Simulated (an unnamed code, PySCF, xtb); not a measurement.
Pair of molecules: H2O (SMILES O) (first 3 atoms) with C2H2 (SMILES C#C); geometry from B3LYP-D3(BJ)/def2-TZVP, rigid monomers moved along the line of their centres of mass till O1···H6 is 3.88 Å.
(charge 0, multiplicity 1):
```xyz
7

O      0.08452    -0.31129    -0.10994
H      0.94370    -0.13828    -0.50904
H     -0.54013     0.24481    -0.58741
C     -0.12339    -0.02433     4.82030
C     -0.15665     0.12122     6.00933
H     -0.09210    -0.14759     3.75827
H     -0.18724     0.24608     7.06392
```

Monomers are frozen at their geometry in the pair; levels with a basis set take the counterpoise correction. Rows marked so take none.

Correlated levels freeze the cores. CBS(a, b) extrapolates the correlation energy as X⁻³ and adds the Hartree–Fock energy of set b. Rows in 6-31G* carry no dispersion term and start afresh at each structure (6-31G* with six Cartesian d functions).

Programs: unnamed code (Gaussian basis) for Hartree–Fock, density functionals and correlated methods; PySCF for 6-31G* rows, the dispersion terms; xtb for the GFN methods. Each number belongs to the level named beside it.

```csv
level,interaction energy (kcal/mol)
GFN2-xTB,-0.56
B3LYP/6-31G*,-0.65
B3LYP/6-31G* (no counterpoise),(withheld)
PBE0-D3(BJ)/def2-TZVPPD,-0.75
M06-2X/6-31G* (no counterpoise),(withheld)
MP2/aug-cc-pVTZ,-0.71
"MP2/CBS(aug-cc-pVDZ, aug-cc-pVTZ)",-0.71
CCSD(T)/aug-cc-pVTZ,-0.71
"CCSD(T)/CBS(aug-cc-pVDZ, aug-cc-pVTZ)",-0.72
```

Problem. Fill in the missing entries.

Solution. 
- B3LYP/6-31G* (no counterpoise), interaction energy (kcal/mol): -0.83
- M06-2X/6-31G* (no counterpoise), interaction energy (kcal/mol): -0.90

The unnamed code is an electronic-structure program.
